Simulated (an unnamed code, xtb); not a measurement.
System: LiH (charge 0, singlet). SMILES: [LiH]

Atoms: Li1, H2. Bonds: Li1-H2.

Optimised bond lengths (Å) and angles (degrees) at several levels: GFN2-xTB with xtb; HF/def2-TZVP with the unnamed code; SVWN5/def2-TZVP with the unnamed code; PBE/def2-TZVP with the unnamed code; B3LYP-D3(BJ)/def2-TZVP with the unnamed code; wB97X-V/def2-TZVP with the unnamed code; MP2/def2-TZVP with the unnamed code.

```csv
coordinate,GFN2-xTB,HF/def2-TZVP,SVWN5/def2-TZVP,PBE/def2-TZVP,B3LYP-D3(BJ)/def2-TZVP,wB97X-V/def2-TZVP,MP2/def2-TZVP
Li1-H2,1.374,1.603,1.606,1.606,1.591,1.595,1.595
```
